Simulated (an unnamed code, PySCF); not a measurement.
For zinc-blende AlN (metastable phase), PBE (plane waves, PAW; the unnamed code) gives:

```
Quantity             Result
------------------  -------
lattice constant a  4.403 Å
bulk modulus B0     193 GPa
```

Q: What does CCSD in PySCF (GTH pseudopotentials with an all-electron correction, Gaussian basis) give for the same quantities?

A: 
- lattice constant a: 4.374 Å (decreases by 0.7 %)
- bulk modulus: 212 GPa (goes up by 9.8 %)

Changes are worked out from the printed values. The CCSD values are extrapolated in k-mesh and basis, and uncertain by about 0.02 Å and 6 GPa, so the change in lattice constant is only a little larger than its uncertainty.

Unless a cell is named, each level is at its own relaxed cell (PBE 10.67, CCSD 10.46 Å³/atom).

The unnamed code's density-functional and Hartree–Fock values are scalar-relativistic unless marked +SOC, with PAW data made under PBE.
